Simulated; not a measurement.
# Hydrogen abstraction

Start structure (C2H5N2, doublet), relaxed at PBE0-D4/def2-TZVP:

```
9
angstrom
H 1.1180 0.2753 -0.3302
C 0.6001 0.0606 -1.2673
C -0.7726 -0.2873 -0.9651
N -1.8566 -0.5597 -0.6957
N 0.0635 0.1842 2.0703
H 1.0949 -0.7682 -1.7754
H 0.6319 0.9410 -1.9108
H -0.8818 -0.0943 1.7821
H 0.0025 0.2482 3.0919
```

The step: C₂H₃N (CC#N) + NH₂ → C₂H₂N ([CH2][C][N]) + NH₃; bonds formed: H1–N5; bonds broken: H1–C2. Computed with an electronic-structure code (basis: def2-TZVPP and def2-QZVPP); correlated methods freeze the cores; orbitals are unrestricted. Extrapolation: Hartree–Fock as exp(−7.88 √X), correlation as X^−2.97. Energies below are by CCSD(T) at an estimated basis limit (MP2 extrapolated from triple and quadruple zeta, plus CCSD(T) − MP2 in triple zeta).

(1) What are the electronic barrier and the energy of the step, from the start structure to the end structure? (An estimate is asked for; the value comes from the calculation.)

No T1 diagnostic of these runs exceeds 0.029. ⟨S²⟩ of the unrestricted Hartree–Fock references: 0.76 to 0.93 (a pure state has 0.75). The unrestricted reference is spin-contaminated, which hurts MP2 most.

## Answers

(1) The calculation gives: Barrier 0.646 eV; step energy -0.394 eV (downhill); reverse barrier, their difference, 1.041 eV. Barrier and step energy count from the start structure, the reverse barrier from the end structure.

The saddle point: One imaginary mode of 1556i cm⁻¹.
| pair | start (Å) | saddle (Å) | end (Å) |
| --- | --- | --- | --- |
| H1–N5 | 2.62 | 1.32 | 1.01 |
| H1–C2 | 1.09 | 1.28 | 6.19 |

Zero-point energy (harmonic, PBE0-D4): ZPE is 1.810 eV at the start and 1.731 eV at the saddle, so the barrier goes from 0.646 to 0.568 eV.

Labels in which every atom is bracketed show which atoms are joined, not bond orders.

For scale, one of the runs: CCSD(T)/def2-TZVPP, 194 basis functions, launched by `dft run in.yaml --threads 4 --pin off --events-out ev --progress --plain --max-ram 9574MiB`. The run took 2.4 min on 4 CPU threads of an Arm Neoverse V1 (shared host), with 6.2 GiB of host memory at its peak.
